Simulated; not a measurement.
`CC(C)(C)[SiH3]` at its PBE0-D4/def2-TZVP geometry, where that method's forces vanish. The species carries charge 0 and has multiplicity 1.

```xyz
17

C    -1.3416    0.5878   -0.5570
C    -0.0315   -0.0468   -0.0928
C     1.0488    0.1643   -1.1524
C    -0.2372   -1.5421    0.1444
Si    0.5160    0.7694    1.5241
H    -1.2306    1.6602   -0.7403
H    -1.6739    0.1255   -1.4941
H    -2.1405    0.4534    0.1776
H     2.0022   -0.2811   -0.8546
H     1.2212    1.2258   -1.3508
H     0.7473   -0.3032   -2.0974
H    -1.0082   -1.7317    0.8964
H     0.6831   -2.0311    0.4760
H    -0.5546   -2.0315   -0.7842
H     0.7256    2.2308    1.3239
H    -0.5192    0.5805    2.5787
H     1.7931    0.1698    2.0024
```

(1) What forces (eV/Å) does PBE-D4/def2-TZVPP give on these atoms? (Estimate.)

Results:

(1) Computed: 
```
C1  -0.027  0.035  0.019
C2   0.001  0.001  0.001
C3   0.042  0.023  0.002
C4   0.005 -0.027  0.039
Si5  0.019  0.028  0.055
H6   0.011  0.210 -0.040
H7  -0.070 -0.091 -0.189
H8  -0.163 -0.022  0.136
H9   0.190 -0.084  0.048
H10  0.041  0.205 -0.047
H11 -0.058 -0.093 -0.192
H12 -0.150 -0.048  0.145
H13  0.175 -0.105  0.064
H14 -0.064 -0.102 -0.185
H15  0.022  0.146 -0.016
H16 -0.101 -0.017  0.107
H17  0.127 -0.057  0.051
```

Wall times of runs on this molecule (17 atoms): PBE-D4/def2-TZVPP single point, 2.4 s; PBE0-D4/def2-TZVPP single point, 2.8 s; PBE0-D4/def2-TZVP relaxation, 15 s. They ran on 4 threads of Intel Xeon 6975P-C. The hosts were shared with other jobs. The program was a development build.
